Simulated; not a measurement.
Potential energy surface of CH₂, singlet (an excited state: the ground state is a triplet): symmetric bend, bond length relaxed. Scanned: H-C-H angle. Other coordinates (C-H bond length) were minimised at PBE0/def2-TZVP.

The free coordinates were minimised at PBE0/def2-TZVP in PySCF; the energy column is CCSD(T) on RHF/aug-cc-pVQZ, frozen core (unnamed code), in eV above the lowest scanned point. Towards 180° this singlet becomes one component of the degenerate ¹Δg state, which needs two configurations of equal weight; CCSD(T) on a single closed-shell determinant is unreliable there, and the near-linear energies come out too high.

| a / ° | C-H bond length / Å | E |
|---|---|---|
| 180 | 1.067 | 1.331 |
| 169.60 | 1.069 | 1.279 |
| 161.60 | 1.072 | 1.169 |
| 153.60 | 1.076 | 1.006 |
| 145.60 | 1.081 | 0.805 |
| 137.60 | 1.086 | 0.589 |
| 129.60 | 1.092 | 0.381 |
| 121.60 | 1.098 | 0.202 |
| 113.60 | 1.103 | 0.070 |
| 105.60 | 1.109 | 0.000 |
| 97.60 | 1.116 | 0.004 |
| 89.60 | 1.123 | 0.093 |
| 81.60 | 1.132 | 0.273 |
| 73.60 | 1.142 | 0.550 |
| 65.60 | 1.155 | 0.926 |
| 60 | 1.167 | 1.249 |
